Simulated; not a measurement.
A run for the program: R-PBE0/def2-TZVPPD on ethylamine (SMILES CCN) with ghost functions, monomers drawn apart or pushed together. Files ending in .json are basis or fitting sets from the Basis Set Exchange.

Input:
```yaml
crystal:
  periodic: [false, false, false]
  atoms:
    - {symbol: C, position_ang: [-0.10145587, -1.26816376, 0.12050989]}
    - {symbol: C, position_ang: [0.51858702, 0.11875551, 0.17464902]}
    - {symbol: N, position_ang: [-0.22630885, 0.97907183, 1.09947903]}
    - {symbol: H, position_ang: [0.45784903, -1.91651162, -0.55588580]}
    - {symbol: H, position_ang: [-0.10804700, -1.72614843, 1.11011052]}
    - {symbol: H, position_ang: [-1.13235719, -1.22134083, -0.24107425]}
    - {symbol: H, position_ang: [0.57579304, 0.53190469, -0.84224428]}
    - {symbol: H, position_ang: [1.54264839, 0.04593266, 0.54787486]}
    - {symbol: H, position_ang: [0.16021103, 1.91573653, 1.11588267]}
    - {symbol: H, position_ang: [-1.19440730, 1.06418942, 0.80918744]}
basis:
  gaussian:
    orbitals: def2-TZVPPD.json
    ghost_atoms:
      - {symbol: O, position_ang: [0.95954930, -0.50456292, 4.61701831]}
      - {symbol: C, position_ang: [-0.01551253, 0.06770216, 4.88094124]}
      - {symbol: O, position_ang: [-0.98104434, 0.61203353, 5.22328543]}
hamiltonian:
  xc: {name: PBE0}
scf: {lower_state_search: off}
```

Program output:

```
Functional definition: PBE0
[...]
these checks for a lower state are left out or cut short: stability, starts, cluster_reference, orbital_swaps, neighbouring_geometries, increment
integrals: 0.30 GiB planned
1460 factors; their error is unknown
mean field: 1.66 GiB planned
mean field evaluation 1: about -3666.4857 eV, gradient 6.4e1 eV
mean field evaluation 2: about -3658.9885 eV, gradient 8.4e1 eV
mean field evaluation 4: about -3675.2347 eV, gradient 4.1e0 eV
mean field evaluation 8: about -3675.2708 eV, gradient 5.7e-2 eV
mean field evaluation 16: about -3675.2535 eV, gradient 1.4e-5 eV
mean field -3675.25347436 eV, -135.0630740063 hartree, gradient 1.6e-6 eV, S^2 0.000000; 0 other end points of the search recorded, 0 dependent functions left out
reference -3675.25351176 eV, -135.0630753808 hartree; 13, 13 occupied and 334, 334 virtual orbitals, 1460 factors
Total energy: -3675.25351176 eV, -135.0630753808 hartree
Checks for a lower state left out: stability, starts, cluster_reference, orbital_swaps, neighbouring_geometries, increment
```

The calculation finished and met its thresholds.

Cost: around 6 core-seconds (rough).
